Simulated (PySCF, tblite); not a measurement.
# C4H5FO: protonation, part 2 of 3

tblite 0.8.0 and PySCF 2.14.0. Atoms count from 0. The steps go on from the part before.

## (9) Relaxing the molecule at PBE0-D3(BJ)/def2-SVP

This step treats C₄H₆FO+, `C=CC(=[F+])CO`.

What the job is given:

```
{"job": {"xc": "PBE0", "basis": "def2-SVP", "d3": "d3bj", "grid": 1, "kind": "geom"}, "charge": 1, "multiplicity": 1}
O     -2.451837    -0.128426     0.229037
C     -1.167255    -0.586115     0.313445
C     -0.068420     0.263652    -0.122195
F     -0.403450     1.438681    -0.584742
C      2.271001     0.759352    -0.503236
C      1.297952    -0.083353    -0.081746
H     -2.542457     0.759538    -0.147587
H     -1.092759    -1.554603    -0.232686
H     -0.969590    -0.903954     1.362213
H      3.310253     0.472396    -0.461564
H      1.542055    -1.063370     0.305909
H      2.048413     1.742894    -0.893896
```

The program printed:

```text
step   0  E = -330.14766267  max force = 0.019259
step   1  E = -330.14824797  max force = 0.008856
step   2  E = -330.14925274  max force = 0.002685
step   3  E = -330.14924314  max force = 0.005719
step   4  E = -330.14957315  max force = 0.001596
step   5  E = -330.14958061  max force = 0.001918
step   6  E = -330.14963092  max force = 0.000805
step   7  E = -330.14966605  max force = 0.000948
step   8  E = -330.14972015  max force = 0.001138
step   9  E = -330.14974246  max force = 0.001369
step  10  E = -330.14985310  max force = 0.001978
step  11  E = -330.14986561  max force = 0.002792
step  12  E = -330.14994210  max force = 0.001938
step  13  E = -330.15003702  max force = 0.002103
step  14  E = -330.15017127  max force = 0.002293
step  15  E = -330.15025380  max force = 0.002814
step  16  E = -330.15060545  max force = 0.003660
step  17  E = -330.15068871  max force = 0.004713
step  18  E = -330.15109289  max force = 0.002912
step  19  E = -330.15177331  max force = 0.004395
step  20  E = -330.15258899  max force = 0.005779
step  21  E = -330.15321613  max force = 0.008040
step  22  E = -330.15383577  max force = 0.001712
step  23  E = -330.15391560  max force = 0.001622
step  24  E = -330.15395249  max force = 0.001125
step  25  E = -330.15451393  max force = 0.005797
step  26  E = -330.15469331  max force = 0.002852
step  27  E = -330.15475158  max force = 0.002218
step  28  E = -330.15491977  max force = 0.001337
step  29  E = -330.15503932  max force = 0.004048
step  30  E = -330.15533736  max force = 0.002530
step  31  E = -330.15489443  max force = 0.006779
step  32  E = -330.15575337  max force = 0.001675
step  33  E = -330.15579184  max force = 0.000344
step  34  E = -330.15580120  max force = 0.000486
step  35  E = -330.15581549  max force = 0.000519
step  36  E = -330.15583174  max force = 0.000601
step  37  E = -330.15583835  max force = 0.000231
optimisation converged
```

Run time: 3.9 min. Hardware: 1 thread of Arm Neoverse N1, shared host; peak memory 0.48 GiB.

Along the way: (not every step is listed)

| step | energy from step 0 (eV) | largest force component (eV/Å) |
| --- | --- | --- |
| 0 | 0.0000 | 0.9903 |
| 1 | -0.0159 | 0.4554 |
| 2 | -0.0433 | 0.1381 |
| 3 | -0.0430 | 0.2941 |
| 4 | -0.0520 | 0.0821 |
| 5 | -0.0522 | 0.0986 |
| 6 | -0.0536 | 0.0414 |
| 7 | -0.0545 | 0.0487 |
| 8 | -0.0560 | 0.0585 |
| 10 | -0.0596 | 0.1017 |
| 12 | -0.0620 | 0.0997 |
| 14 | -0.0683 | 0.1179 |
| 16 | -0.0801 | 0.1882 |
| 18 | -0.0933 | 0.1497 |
| 20 | -0.1341 | 0.2972 |
| 22 | -0.1680 | 0.0880 |
| 24 | -0.1712 | 0.0578 |
| 26 | -0.1913 | 0.1467 |
| 28 | -0.1975 | 0.0688 |
| 30 | -0.2088 | 0.1301 |
| 32 | -0.2202 | 0.0861 |
| 33 | -0.2212 | 0.0177 |
| 34 | -0.2215 | 0.0250 |
| 35 | -0.2218 | 0.0267 |
| 36 | -0.2223 | 0.0309 |
| 37 | -0.2225 | 0.0119 |

Distances of close pairs at the start and the end, largest changes first:

| bond | before (Å) | after (Å) | change (Å) |
| --- | --- | --- | --- |
| C2–F3 | 1.306 | 1.271 | -0.035 |
| C4–H9 | 1.079 | 1.094 | +0.015 |
| C1–C2 | 1.456 | 1.470 | +0.014 |
| C4–H11 | 1.081 | 1.095 | +0.014 |
| C5–H10 | 1.082 | 1.094 | +0.012 |
| C1–H7 | 1.114 | 1.120 | +0.005 |
| O0–C1 | 1.366 | 1.361 | -0.005 |
| C2–C5 | 1.410 | 1.415 | +0.005 |

The end geometry stands in the next job.

| at the end point | value |
| --- | --- |
| rotational constants (GHz, main isotopes) | 9.806, 2.212, 1.826 |

## (10) Harmonic vibrations (C₄H₆FO+, C=CC(=[F+])CO): PBE0-D3(BJ)/def2-SVP

What the job is given:

```
{"job": {"xc": "PBE0", "basis": "def2-SVP", "d3": "d3bj", "grid": 2, "kind": "hessian"}, "charge": 1, "multiplicity": 1}
O     -2.307660     0.066785     0.368123
C     -1.093574    -0.548933     0.349923
C     -0.046814     0.362158    -0.133747
F     -0.428129     1.522726    -0.485319
C      2.226986     0.937896    -0.686100
C      1.325690     0.031184    -0.229972
H     -2.999372    -0.543022     0.651578
H     -1.013457    -1.445434    -0.315847
H     -0.724672    -0.921465     1.337738
H      3.288484     0.683065    -0.759489
H      1.625038    -0.974201     0.079017
H      1.924978     1.945039    -0.992297
```

The program printed:

```text
coarse grid: 10240 points
cycle   1  E = -329.9862296894  dE =  1.167e+00  |g| = 7.659e-01  |ddm| = 3.581e+00
cycle   2  E = -329.0207907289  dE =  9.654e-01  |g| = 2.081e+00  |ddm| = 2.570e+00
cycle   3  E = -330.0739865190  dE = -1.053e+00  |g| = 3.546e-01  |ddm| = 2.157e+00
cycle   4  E = -330.1009104153  dE = -2.692e-02  |g| = 1.425e-01  |ddm| = 4.820e-01
cycle   5  E = -330.1048595012  dE = -3.949e-03  |g| = 5.345e-02  |ddm| = 1.494e-01
cycle   6  E = -330.1055074805  dE = -6.480e-04  |g| = 1.991e-02  |ddm| = 6.835e-02
cycle   7  E = -330.1056085293  dE = -1.010e-04  |g| = 4.329e-03  |ddm| = 2.121e-02
cycle   8  E = -330.1056123623  dE = -3.833e-06  |g| = 1.387e-03  |ddm| = 5.049e-03
final grid: 99880 points
cycle   9  E = -330.1557659997  dE = -2.080e-05  |g| = 7.218e-03  |ddm| = 2.220e-02
cycle  10  E = -330.1557553291  dE =  1.067e-05  |g| = 1.018e-02  |ddm| = 1.643e-02
cycle  11  E = -330.1557781324  dE = -2.280e-05  |g| = 1.214e-03  |ddm| = 1.043e-02
cycle  12  E = -330.1557784486  dE = -3.162e-07  |g| = 1.801e-04  |ddm| = 1.287e-03
cycle  13  E = -330.1557784531  dE = -4.427e-09  |g| = 1.100e-04  |ddm| = 2.783e-04
cycle  14  E = -330.1557784562  dE = -3.132e-09  |g| = 2.368e-05  |ddm| = 1.185e-04
cycle  15  E = -330.1557784563  dE = -1.227e-10  |g| = 1.032e-05  |ddm| = 2.896e-05
cycle  16  E = -330.1557784563  dE = -2.274e-11  |g| = 1.165e-06  |ddm| = 9.521e-06
converged SCF energy = -330.1557784563

mode    cm-1
  1      84.4
  2     149.0
  3     210.6
  4     271.0
  5     325.1
  6     428.3
  7     464.4
  8     585.9
  9     655.5
 10     852.1
 11     950.4
 12     988.5
 13    1068.3
 14    1092.8
 15    1178.1
 16    1212.9
 17    1226.2
 18    1257.4
 19    1322.0
 20    1359.6
 21    1428.7
 22    1527.2
 23    1547.0
 24    1675.4
 25    2926.6
 26    2947.9
 27    3177.8
 28    3226.5
 29    3294.3
 30    3880.3
ZPE 247.114  H(298)-E 267.366  G(298)-E 167.612 kJ/mol  S 334.58 J/(mol K)
```

It took 4.8 min on 1 thread of Arm Neoverse N1, shared host; peak memory 1.7 GiB.

Zero-point energy 247.11 kJ/mol (xTB gave 229.16).

## (11) Single point (C4H6FO+, C=CC(=[F+])CO): PBE0-D3(BJ)/def2-TZVP

Geometry: PBE0-D3(BJ)/def2-SVP.

The job, as its differences from that of step 10:

```diff
@@ -1,2 +1,2 @@
-{"job": {"xc": "PBE0", "basis": "def2-SVP", "d3": "d3bj", "grid": 2, "kind": "hessian"}, "charge": 1, "multiplicity": 1}
+{"job": {"kind": "sp", "xc": "PBE0", "basis": "def2-TZVP", "d3": "d3bj", "grid": 2}, "charge": 1, "multiplicity": 1}
 O     -2.307660     0.066785     0.368123
```

The program printed:

```text
coarse grid: 10240 points
cycle   1  E = -330.4275679051  dE =  1.201e+00  |g| = 7.801e-01  |ddm| = 2.653e+00
cycle   2  E = -329.7962738775  dE =  6.313e-01  |g| = 1.860e+00  |ddm| = 2.257e+00
cycle   3  E = -330.5255742344  dE = -7.293e-01  |g| = 2.663e-01  |ddm| = 1.864e+00
cycle   4  E = -330.5391962026  dE = -1.362e-02  |g| = 1.418e-01  |ddm| = 3.382e-01
cycle   5  E = -330.5430126169  dE = -3.816e-03  |g| = 4.239e-02  |ddm| = 1.114e-01
cycle   6  E = -330.5433919536  dE = -3.793e-04  |g| = 1.757e-02  |ddm| = 4.662e-02
cycle   7  E = -330.5434694555  dE = -7.750e-05  |g| = 3.607e-03  |ddm| = 1.260e-02
cycle   8  E = -330.5434718028  dE = -2.347e-06  |g| = 1.409e-03  |ddm| = 4.142e-03
final grid: 99880 points
cycle   9  E = -330.5350556703  dE = -5.735e-05  |g| = 7.052e-03  |ddm| = 6.156e-02
cycle  10  E = -330.5350486553  dE =  7.015e-06  |g| = 9.081e-03  |ddm| = 1.043e-02
cycle  11  E = -330.5350661160  dE = -1.746e-05  |g| = 1.569e-03  |ddm| = 7.830e-03
cycle  12  E = -330.5350665841  dE = -4.681e-07  |g| = 2.385e-04  |ddm| = 1.726e-03
cycle  13  E = -330.5350665907  dE = -6.553e-09  |g| = 1.649e-04  |ddm| = 2.556e-04
cycle  14  E = -330.5350665972  dE = -6.527e-09  |g| = 2.800e-05  |ddm| = 1.320e-04
converged SCF energy = -330.5350665972
```

Run time: 16 s. Hardware: 1 thread of Arm Neoverse N1, shared host; peak memory 0.67 GiB.

## (12) Single point (C4H5FO): PBE0-D3(BJ)/def2-TZVP in acetone

Geometry: PBE0-D3(BJ)/def2-SVP.

What the job is given:

```
{"job": {"kind": "sp", "xc": "PBE0", "basis": "def2-TZVP", "d3": "d3bj", "grid": 2, "solvent": "acetone"}, "charge": 0, "multiplicity": 1}
O     -2.005050    -0.281020     0.548632
C     -0.910966    -0.657537    -0.235969
C      0.216712     0.337034    -0.133418
F     -0.311933     1.584035    -0.474599
C      1.634313     0.100156    -0.418016
C      1.318601     0.326597     0.832425
H     -2.201925     0.633619     0.313494
H     -1.186130    -0.766018    -1.305915
H     -0.561789    -1.639906     0.114513
H      2.395832    -0.091704    -1.170988
H      1.624429     0.459342     1.867737
```

The program printed:

```text
final grid: 94504 points
cycle   1  E = -330.1893122180  dE = -8.207e-04  |g| = 2.649e-02  |ddm| = 2.978e-01
cycle   2  E = -330.1892286165  dE =  8.360e-05  |g| = 3.667e-02  |ddm| = 6.774e-02
cycle   3  E = -330.1894545929  dE = -2.260e-04  |g| = 2.925e-03  |ddm| = 3.784e-02
cycle   4  E = -330.1894560880  dE = -1.495e-06  |g| = 1.431e-03  |ddm| = 3.955e-03
cycle   5  E = -330.1894565283  dE = -4.403e-07  |g| = 4.376e-04  |ddm| = 1.488e-03
cycle   6  E = -330.1894565683  dE = -4.002e-08  |g| = 1.652e-04  |ddm| = 5.115e-04
cycle   7  E = -330.1894565742  dE = -5.948e-09  |g| = 3.685e-05  |ddm| = 1.470e-04
converged SCF energy = -330.1894565742
```

Wall time 13 s (1 thread of Arm Neoverse N1, shared host); peak memory 0.71 GiB.

## (13) Single point (C₄H₆FO+, C=CC(=[F+])CO): PBE0-D3(BJ)/def2-TZVP in acetone

Geometry: PBE0-D3(BJ)/def2-SVP.

What the job is given:

```
{"job": {"kind": "sp", "xc": "PBE0", "basis": "def2-TZVP", "d3": "d3bj", "grid": 2, "solvent": "acetone"}, "charge": 1, "multiplicity": 1}
O     -2.307660     0.066785     0.368123
C     -1.093574    -0.548933     0.349923
C     -0.046814     0.362158    -0.133747
F     -0.428129     1.522726    -0.485319
C      2.226986     0.937896    -0.686100
C      1.325690     0.031184    -0.229972
H     -2.999372    -0.543022     0.651578
H     -1.013457    -1.445434    -0.315847
H     -0.724672    -0.921465     1.337738
H      3.288484     0.683065    -0.759489
H      1.625038    -0.974201     0.079017
H      1.924978     1.945039    -0.992297
```

The program printed:

```text
final grid: 99880 points
cycle   1  E = -330.6273954565  dE = -9.826e-04  |g| = 4.352e-02  |ddm| = 2.637e-01
cycle   2  E = -330.6269194894  dE =  4.760e-04  |g| = 6.985e-02  |ddm| = 9.229e-02
cycle   3  E = -330.6277653080  dE = -8.458e-04  |g| = 3.676e-03  |ddm| = 4.691e-02
cycle   4  E = -330.6277670512  dE = -1.743e-06  |g| = 2.212e-03  |ddm| = 5.251e-03
cycle   5  E = -330.6277680982  dE = -1.047e-06  |g| = 4.856e-04  |ddm| = 2.085e-03
cycle   6  E = -330.6277681495  dE = -5.130e-08  |g| = 1.901e-04  |ddm| = 5.155e-04
cycle   7  E = -330.6277681573  dE = -7.768e-09  |g| = 3.404e-05  |ddm| = 1.325e-04
converged SCF energy = -330.6277681573
```

It took 14 s on 1 thread of Arm Neoverse N1, shared host; peak memory 0.73 GiB.

## (14) Optimising the geometry with GFN2-xTB

This step treats C₄H₆FO+, `[OH2+]CC1(F)C=C1`.

What the job is given:

```
{"job": {"kind": "relax", "xc": "GFN2-xTB", "basis": "xTB"}, "charge": 1, "multiplicity": 1}
O     -1.988800    -0.287100     0.543400
C     -0.921700    -0.648900    -0.259000
C      0.234200     0.329400    -0.130200
F     -0.314400     1.598700    -0.495200
C      1.631100     0.096300    -0.406700
C      1.307600     0.324900     0.823600
H     -2.201500     0.639400     0.302500
H     -1.174700    -0.757000    -1.300900
H     -0.552800    -1.646700     0.113300
H      2.386500    -0.094400    -1.165700
H      1.617500     0.455400     1.860900
H     -2.461600    -0.842300     1.235300
```

The program printed:

```text
step      E/eV     max force
  0    -539.26710    3.633
  1    -539.39041    4.237
  2    -539.52325    0.838
  3    -539.54891    0.559
  4    -539.56984    0.390
  5    -539.59215    0.382
  6    -539.60333    0.401
  7    -539.61957    0.511
  8    -539.64191    0.602
  9    -539.66271    0.661
 10    -539.69839    0.517
 11    -539.74727    0.411
 12    -539.76294    0.457
 13    -539.77481    0.387
 14    -539.78294    0.338
 15    -539.78932    0.242
 16    -539.79486    0.215
 17    -539.80000    0.231
 18    -539.80659    0.309
 19    -539.81467    0.317
 20    -539.82286    0.233
 21    -539.82837    0.181
 22    -539.83232    0.186
 23    -539.83628    0.229
 24    -539.84068    0.238
 25    -539.84611    0.262
 26    -539.85185    0.261
 27    -539.85650    0.199
 28    -539.85945    0.142
 29    -539.86116    0.137
 30    -539.86338    0.133
 31    -539.86653    0.209
 32    -539.87010    0.244
 33    -539.87289    0.154
 34    -539.87489    0.122
 35    -539.87629    0.108
 36    -539.87748    0.141
 37    -539.87838    0.095
 38    -539.87896    0.063
 39    -539.87942    0.059
 40    -539.87997    0.084
 41    -539.88039    0.061
 42    -539.88062    0.040
 43    -539.88078    0.040
 44    -539.88103    0.068
 45    -539.88142    0.089
 46    -539.88184    0.072
 47    -539.88210    0.028
 48    -539.88220    0.026
 49    -539.88227    0.025
 50    -539.88234    0.026
 51    -539.88244    0.022
 52    -539.88252    0.020
 53    -539.88258    0.019
 54    -539.88263    0.021
 55    -539.88268    0.019
 56    -539.88275    0.022
 57    -539.88281    0.023
 58    -539.88288    0.022
 59    -539.88297    0.026
 60    -539.88308    0.025
 61    -539.88320    0.027
 62    -539.88328    0.019
 63    -539.88331    0.011
 64    -539.88333    0.009
```

Along the way: (not every step is listed)

| step | energy from step 0 (eV) | largest force (eV/Å) |
| --- | --- | --- |
| 0 | 0.0000 | 3.6330 |
| 1 | -0.1233 | 4.2374 |
| 2 | -0.2561 | 0.8382 |
| 3 | -0.2818 | 0.5586 |
| 4 | -0.3027 | 0.3901 |
| 5 | -0.3250 | 0.3820 |
| 6 | -0.3362 | 0.4007 |
| 7 | -0.3525 | 0.5114 |
| 8 | -0.3748 | 0.6016 |
| 13 | -0.5077 | 0.3871 |
| 18 | -0.5395 | 0.3090 |
| 23 | -0.5692 | 0.2294 |
| 28 | -0.5924 | 0.1423 |
| 33 | -0.6058 | 0.1538 |
| 38 | -0.6119 | 0.0631 |
| 43 | -0.6137 | 0.0400 |
| 48 | -0.6151 | 0.0262 |
| 53 | -0.6155 | 0.0194 |
| 58 | -0.6158 | 0.0225 |
| 59 | -0.6159 | 0.0260 |
| 60 | -0.6160 | 0.0253 |
| 61 | -0.6161 | 0.0268 |
| 62 | -0.6162 | 0.0191 |
| 63 | -0.6162 | 0.0107 |
| 64 | -0.6162 | 0.0095 |

Distances of close pairs at the start and the end, largest changes first:

| bond | before (Å) | after (Å) | change (Å) |
| --- | --- | --- | --- |
| O0–C1 | 1.383 | 1.472 | +0.089 |
| C2–C5 | 1.436 | 1.476 | +0.040 |
| C1–H8 | 1.127 | 1.089 | -0.038 |
| C2–C4 | 1.443 | 1.475 | +0.032 |
| C5–H10 | 1.090 | 1.062 | -0.028 |
| C4–H9 | 1.088 | 1.062 | -0.026 |
| O0–H11 | 1.005 | 0.983 | -0.022 |
| C2–F3 | 1.430 | 1.413 | -0.017 |

The next job starts from the end point, and lists it.

## (15) Vibrational analysis with GFN2-xTB

What the job is given:

```
{"job": {"kind": "ir", "xc": "GFN2-xTB", "basis": "xTB"}, "charge": 1, "multiplicity": 1}
O     -2.125270    -0.313191     0.368009
C     -0.886853    -0.770051    -0.283386
C      0.190248     0.275868    -0.074381
F     -0.479703     1.501871    -0.283843
C      1.623455     0.155512    -0.399434
C      1.321609     0.235443     0.872311
H     -2.222628     0.640155     0.098756
H     -1.143588    -0.869378    -1.342750
H     -0.610715    -1.743349     0.120579
H      2.327329     0.105051    -1.193060
H      1.611637     0.308130     1.891855
H     -2.044215    -0.358438     1.346631
```

The program printed:

```text
mode    cm-1     km/mol
  1      91.9      6.52
  2     216.8     43.88
  3     264.7     76.04
  4     349.1     23.09
  5     369.0     28.04
  6     422.7      9.36
  7     506.4      1.53
  8     730.2      1.72
  9     734.9     80.20
 10     771.3     45.38
 11     849.7     10.75
 12     893.7     62.30
 13     919.2     19.35
 14     926.7     32.29
 15     976.4    208.34
 16     987.0    179.37
 17    1030.9    180.71
 18    1051.0      8.56
 19    1175.5      5.88
 20    1262.0     20.77
 21    1286.9     23.36
 22    1388.4    181.91
 23    1418.4     14.29
 24    1752.0      9.15
 25    2998.6      5.37
 26    3040.8    221.63
 27    3051.9     20.45
 28    3230.3     21.66
 29    3241.0    128.66
 30    3260.5      8.80
ZPE 234.455  H(298)-E 254.008  G(298)-E 156.421 kJ/mol  S 327.31 J/(mol K)
```

Which atoms move in the most intense modes:

| cm⁻¹ | km/mol | atoms |
| --- | --- | --- |
| 265 | 76.0 | H11 45 %, H6 32 % |
| 735 | 80.2 | F3 44 %, C1 19 % |
| 976 | 208.3 | H6 34 %, C2 12 %, H10 11 % |
| 987 | 179.4 | H11 24 %, C5 21 %, H7 11 % |
| 1031 | 180.7 | C2 36 %, C1 18 %, H8 12 % |
| 1388 | 181.9 | H6 42 %, H11 35 % |
| 3041 | 221.6 | H6 91 % |
| 3241 | 128.7 | H11 94 % |

## (16) Optimising the geometry at PBE0-D3(BJ)/def2-SVP

This step treats C₄H₆FO+, `[OH2+]CC1(F)C=C1`.

The job, as its differences from that of step 15:

```diff
@@ -1,2 +1,2 @@
-{"job": {"kind": "ir", "xc": "GFN2-xTB", "basis": "xTB"}, "charge": 1, "multiplicity": 1}
+{"job": {"xc": "PBE0", "basis": "def2-SVP", "d3": "d3bj", "grid": 1, "kind": "geom"}, "charge": 1, "multiplicity": 1}
 O     -2.125270    -0.313191     0.368009
```

The program printed:

```text
step   0  E = -330.11155122  max force = 0.028680
step   1  E = -330.11491118  max force = 0.003082
step   2  E = -330.11509495  max force = 0.001706
step   3  E = -330.11510462  max force = 0.003035
step   4  E = -330.11516491  max force = 0.000943
step   5  E = -330.11518317  max force = 0.000830
step   6  E = -330.11522413  max force = 0.000778
step   7  E = -330.11523732  max force = 0.000630
step   8  E = -330.11524533  max force = 0.000356
optimisation converged
```

It took 56 s on 1 thread of Arm Neoverse N1, shared host; peak memory 0.49 GiB.

The steps of the relaxation:

| step | energy from step 0 (eV) | largest force component (eV/Å) |
| --- | --- | --- |
| 0 | 0.0000 | 1.4748 |
| 1 | -0.0914 | 0.1585 |
| 2 | -0.0964 | 0.0877 |
| 3 | -0.0967 | 0.1561 |
| 4 | -0.0983 | 0.0485 |
| 5 | -0.0988 | 0.0427 |
| 6 | -0.0999 | 0.0400 |
| 7 | -0.1003 | 0.0324 |
| 8 | -0.1005 | 0.0183 |

Close pairs (by a distance rule), those that changed most:

| bond | before (Å) | after (Å) | change (Å) |
| --- | --- | --- | --- |
| C2–C4 | 1.475 | 1.447 | -0.027 |
| C4–H9 | 1.062 | 1.089 | +0.027 |
| C5–H10 | 1.062 | 1.089 | +0.027 |
| O0–C1 | 1.472 | 1.496 | +0.024 |
| C2–C5 | 1.476 | 1.453 | -0.022 |
| C2–F3 | 1.413 | 1.431 | +0.018 |
| C1–C2 | 1.516 | 1.507 | -0.009 |
| O0–H6 | 0.995 | 1.003 | +0.008 |

The next job starts from the end point, and lists it.

| at the end point | value |
| --- | --- |
| point group (found at 0.08 Å tolerance) | C1 |
| rotational constants (GHz, main isotopes) | 7.012, 2.826, 2.460 |

## (17) Harmonic vibrations (C4H6FO+, [OH2+]CC1(F)C=C1): PBE0-D3(BJ)/def2-SVP

What the job is given:

```
{"job": {"xc": "PBE0", "basis": "def2-SVP", "d3": "d3bj", "grid": 2, "kind": "hessian"}, "charge": 1, "multiplicity": 1}
O     -2.133555    -0.192665     0.259896
C     -0.876988    -0.766157    -0.314774
C      0.208483     0.240783    -0.035005
F     -0.471617     1.487681    -0.206809
C      1.611895     0.138175    -0.373883
C      1.317510     0.177891     0.902115
H     -1.983139     0.794180     0.161688
H     -1.108756    -0.863707    -1.383264
H     -0.722703    -1.751657     0.139657
H      2.345727     0.095694    -1.177309
H      1.636920     0.200738     1.942955
H     -2.268196    -0.395555     1.205565
```

The program printed:

```text
coarse grid: 10240 points
cycle   1  E = -330.0008181730  dE =  1.240e+00  |g| = 5.731e-01  |ddm| = 3.551e+00
cycle   2  E = -329.9638885625  dE =  3.693e-02  |g| = 7.609e-01  |ddm| = 1.261e+00
cycle   3  E = -330.0623277690  dE = -9.844e-02  |g| = 8.565e-02  |ddm| = 7.041e-01
cycle   4  E = -330.0635600488  dE = -1.232e-03  |g| = 2.988e-02  |ddm| = 1.036e-01
cycle   5  E = -330.0637382882  dE = -1.782e-04  |g| = 9.241e-03  |ddm| = 3.492e-02
cycle   6  E = -330.0637557556  dE = -1.747e-05  |g| = 2.332e-03  |ddm| = 1.010e-02
cycle   7  E = -330.0637569449  dE = -1.189e-06  |g| = 6.434e-04  |ddm| = 2.582e-03
final grid: 99880 points
cycle   8  E = -330.1152632017  dE = -2.888e-05  |g| = 9.257e-03  |ddm| = 2.407e-02
cycle   9  E = -330.1152471758  dE =  1.603e-05  |g| = 1.335e-02  |ddm| = 1.859e-02
cycle  10  E = -330.1152809735  dE = -3.380e-05  |g| = 9.305e-04  |ddm| = 1.064e-02
cycle  11  E = -330.1152811582  dE = -1.847e-07  |g| = 2.087e-04  |ddm| = 9.828e-04
cycle  12  E = -330.1152811641  dE = -5.949e-09  |g| = 1.229e-04  |ddm| = 2.614e-04
cycle  13  E = -330.1152811676  dE = -3.480e-09  |g| = 1.846e-05  |ddm| = 1.164e-04
cycle  14  E = -330.1152811677  dE = -5.411e-11  |g| = 1.142e-05  |ddm| = 2.547e-05
cycle  15  E = -330.1152811677  dE = -2.478e-11  |g| = 9.056e-07  |ddm| = 8.896e-06
converged SCF energy = -330.1152811677

mode    cm-1
  1     113.3
  2     250.8
  3     350.2
  4     386.9
  5     402.6
  6     448.8
  7     535.3
  8     718.3
  9     730.2
 10     851.3
 11     871.8
 12     925.7
 13     930.1
 14     970.5
 15    1029.9
 16    1066.4
 17    1090.3
 18    1173.3
 19    1290.0
 20    1356.0
 21    1408.3
 22    1464.0
 23    1627.7
 24    1746.4
 25    3142.5
 26    3231.9
 27    3282.9
 28    3287.9
 29    3326.8
 30    3731.4
ZPE 249.668  H(298)-E 268.151  G(298)-E 172.643 kJ/mol  S 320.34 J/(mol K)
```

Run time: 5 min. Hardware: 1 thread of Arm Neoverse N1, shared host; peak memory 1.7 GiB.

Zero-point energy 249.67 kJ/mol (xTB gave 234.46).

(Part 2 of 3 ends here.)
